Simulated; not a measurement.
# Molecular dynamics of C₂H₇NS

The input (input.yaml):

```yaml
crystal:
  periodic: [false, false, false]
  atoms:
    - { symbol: C, position_ang: [-0.750481, 1.6031, -0.14895] }
    - { symbol: "N", position_ang: [-0.487287, 0.153578, 0.376185] }
    - { symbol: C, position_ang: [0.760348, -0.516166, 0.033992] }
    - { symbol: S, position_ang: [0.890271, -2.223875, 0.633496] }
    - { symbol: H, position_ang: [-0.771201, 0.941339, 1.131002] }
    - { symbol: H, position_ang: [-1.18343, 1.567573, -1.160123] }
    - { symbol: H, position_ang: [0.243666, 2.07097, -0.16975] }
    - { symbol: H, position_ang: [-1.312873, -0.428414, 0.253325] }
    - { symbol: H, position_ang: [1.587541, 0.037642, 0.497043] }
    - { symbol: H, position_ang: [0.900951, -0.467853, -1.058594] }
    - { symbol: H, position_ang: [0.187996, -2.794993, -0.366926] }
basis:
  gaussian: { orbitals: def2-SVP }
hamiltonian:
  xc: cam_b3lyp
  dispersion: d4
md:
  timestep: 0.5
  n_steps: 200
  ensemble: nve
  temperature: 300.0
  initial_velocities: maxwell_boltzmann
  seed: 11835
```

Command:

```bash
$ dft run input.yaml --threads 2 --pin off --max-ram 3072MiB --backend cpu --events-out ev --progress --plain --runs-dir out
```

It starts at the highest image of a converged band. Of that band: A structure lower than the first end lies on the path between it and the top, so the climb from that side starts below the end, which may itself be a saddle point or a shallow side well. Neighbouring images differ by up to 1.8 eV, so the band resolves the path poorly. A vibrational analysis at the climbing image gives one clearly imaginary mode, 1509i cm⁻¹: a first-order saddle point.

Output, in part (step lines, the closing report, with atoms numbered from 0):

```
md step     0: t =     0.00 fs  T =   300.0 K  F+E_penalty+E_count = -14501.74617523 eV  E_kin = 0.349002 eV  conserved = -14501.39717323 eV  (26 SCF iters)
md step     1: t =     0.50 fs  T =   294.5 K  F+E_penalty+E_count = -14501.73971919 eV  E_kin = 0.342610 eV  conserved = -14501.39710930 eV  (28 SCF iters)
md step     2: t =     1.00 fs  T =   278.9 K  F+E_penalty+E_count = -14501.72135827 eV  E_kin = 0.324454 eV  conserved = -14501.39690428 eV  (28 SCF iters)
md step     3: t =     1.50 fs  T =   255.9 K  F+E_penalty+E_count = -14501.69437395 eV  E_kin = 0.297757 eV  conserved = -14501.39661737 eV  (28 SCF iters)
md step     4: t =     2.00 fs  T =   229.5 K  F+E_penalty+E_count = -14501.66333161 eV  E_kin = 0.267006 eV  conserved = -14501.39632584 eV  (29 SCF iters)
md step     5: t =     2.50 fs  T =   203.5 K  F+E_penalty+E_count = -14501.63286956 eV  E_kin = 0.236769 eV  conserved = -14501.39610047 eV  (28 SCF iters)
md step     6: t =     3.00 fs  T =   181.0 K  F+E_penalty+E_count = -14501.60658345 eV  E_kin = 0.210598 eV  conserved = -14501.39598532 eV  (28 SCF iters)
md step     7: t =     3.50 fs  T =   163.6 K  F+E_penalty+E_count = -14501.58632632 eV  E_kin = 0.190338 eV  conserved = -14501.39598830 eV  (25 SCF iters)
[... lines left out ...]
Total energy: -14504.34536451 eV, -533.0248607475 hartree
Atom 0 at    -0.715945     1.630181    -0.024475 Å, force    -1.750237    -0.790618    -0.067694 eV/Å
Atom 1 at    -0.463843     0.202263     0.403021 Å, force     0.612210    -1.284999    -0.856339 eV/Å
Atom 2 at     0.723558    -0.665643    -0.127862 Å, force    -1.739506     2.936652    -0.591941 eV/Å
Atom 3 at     0.921297    -2.225597     0.648321 Å, force     0.394434    -0.691354     1.211554 eV/Å
Atom 4 at    -1.845623     1.967828    -0.076897 Å, force     1.612691    -1.329845     0.821200 eV/Å
Atom 5 at    -0.502985     1.987574    -1.076616 Å, force     1.000187    -0.587327     0.790436 eV/Å
Atom 6 at    -0.272676     2.180681     0.813854 Å, force     0.257601     0.891851    -0.674174 eV/Å
Atom 7 at    -1.269989    -0.445772     0.363092 Å, force     0.309233     0.911575    -0.130089 eV/Å
Atom 8 at     1.697882    -0.120662    -0.062911 Å, force    -0.673756    -0.146051     0.165407 eV/Å
Atom 9 at     0.539324    -0.884853    -1.183878 Å, force     0.272754     0.167592    -0.411384 eV/Å
Atom 10 at     0.021000    -2.921859    -0.049703 Å, force    -0.295611    -0.077477    -0.256977 eV/Å
Dipole moment:    -0.202612     0.058761    -0.392861 e Å
```

The steps, from the saved trajectory:

```tsv
time (fs)	T (K)	potential energy less start (eV)	conserved less start (meV/atom)
0.0	300	0.000	0.00
3.0	181	0.140	0.11
6.0	122	0.207	0.07
9.0	115	0.217	0.12
12.0	258	0.049	0.08
15.0	597	-0.342	0.31
18.0	2052	-2.039	-0.15
21.0	2924	-3.062	-0.82
24.0	1418	-1.299	0.16
27.0	681	-0.441	0.20
30.0	1381	-1.256	0.08
33.0	1606	-1.523	-0.29
36.0	2278	-2.313	-1.12
39.0	1183	-1.024	0.28
42.0	1623	-1.540	-0.06
45.0	2184	-2.221	-2.59
48.0	2188	-2.227	-2.80
51.0	1057	-0.877	0.36
54.0	846	-0.635	0.00
57.0	1675	-1.598	0.17
60.0	1849	-1.831	-2.65
63.0	2362	-2.416	-1.57
66.0	849	-0.637	0.17
69.0	1237	-1.088	0.20
72.0	2718	-2.845	-2.83
75.0	2082	-2.112	-3.57
78.0	1322	-1.188	0.07
81.0	597	-0.342	0.26
84.0	1499	-1.394	0.13
87.0	2366	-2.455	-4.73
90.0	2503	-2.597	-3.14
93.0	1074	-0.898	0.28
96.0	885	-0.678	0.18
99.0	2104	-2.102	-0.26
```

All steps were run. The conserved energy stayed within 4.8 meV per atom of its start (net change -1.7 meV per atom), so there is no drift, though single steps change it by up to 68 meV in the whole system, a sign of fast motions only just resolved. The kinetic energy rose, since the run started high on the potential surface and went downhill. A run of 0.1 ps of so small a system gives no equilibrium averages. The orbitals stay closed-shell, which can raise the energy where a bond breaks towards radicals; this wasn't checked here.

Between its relaxed ends the band would form N2–H5 and break C1–H5. These pairs go: N2–H5 1.13 → 2.29 Å, C1–H5 1.44 → 1.18 Å. In the last frame they stand as before the step (other bonds may differ from the relaxed reactants and products). These pairs come and go: their bonding changes 14 times, last at 100 of 100 fs, so the outcome isn't settled. It ends as one piece, C2H7NS. Pairs count as bonded within 1.25 times the sum of covalent radii (0.12 Å more for H–H).

Last frame:

```xyz
11
Properties=species:S:1:pos:R:3
C -0.716 1.630 -0.025
N -0.464 0.202 0.403
C 0.724 -0.666 -0.128
S 0.921 -2.226 0.648
H -1.846 1.968 -0.077
H -0.503 1.988 -1.077
H -0.273 2.181 0.814
H -1.270 -0.446 0.363
H 1.698 -0.121 -0.063
H 0.539 -0.885 -1.184
H 0.021 -2.922 -0.050
```

Time of the run: 5.4 min on 2 threads of Intel(R) Xeon(R) Platinum 8488C (Sapphire Rapids), on a shared host, peak memory 0.24 GiB.
